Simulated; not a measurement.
**N₂+ (doublet): trial inputs and their diagnosis**

1 input is run for N₂+ (doublet) as typed; the log has to tell whether the result can be used and what must change.

Program: an electronic-structure code, Gaussian basis. Level of theory: the settings change from run to run. These are calculated values, not measurements.

19 further runs of the same task are left out: 8 that didn't finish, 11 set aside as unsound or not needed. Runs told in other sessions of the task aren't counted.

## Step 1: What is computed

The geometry is a PBE0/def2-TZVP stationary point (not a proven minimum) of the parent state, kept for this charge and spin.

2 atoms, charge 1, spin multiplicity 2.

Atoms are counted from 1 here; the program's logs count them from 0.

Bond lengths: N1–N2 1.266 Å.

Coordinates:

```xyz
2
charge 1, multiplicity 2
N     0.00000    0.00000    0.00000
N     0.00000    0.00000    1.26631
```

## Step 2: Attempt 1

The input, in.yaml:

```yaml
crystal:
  periodic: [false, false, false]
  atoms:
    - {symbol: N, position_ang: [0.000000, 0.000000, 0.000000]}
    - {symbol: N, position_ang: [0.000000, 0.000000, 1.266308]}
basis:
  gaussian: {orbitals: "6-31++G**"}
total_charge: 1
magnetization: {spin_polarized: false, initial_magnetization: 1}
hamiltonian: {xc: pbe0}
correlation: {method: sc_nevpt2, electrons: outside_noble_gas, active_space: {window: {electrons: 3, orbitals: 3}}}
```

Launch:

```bash
dft run in.yaml --threads 1 --pin off --events-out ev --progress --plain --max-ram 2393MiB
```

The program printed:

```text
Error: invalid value for `correlation.active_space`: it starts from restricted Hartree–Fock orbitals; set hamiltonian.xc: hf without magnetization.spin_polarized
```

Wall time 0.03 s (1 thread of Arm Neoverse V1, shared host).

**Diagnosis.** The run was refused. An active space is asked on a functional's orbitals. Cure: start from Hartree-Fock.

## Step 3: Summary

```tsv
attempt	level	ended	cause	time
1	NEVPT2(3,3)/6-31++G**	refused	an active space is asked on a functional's orbitals	0.03 s
```

1 refused.
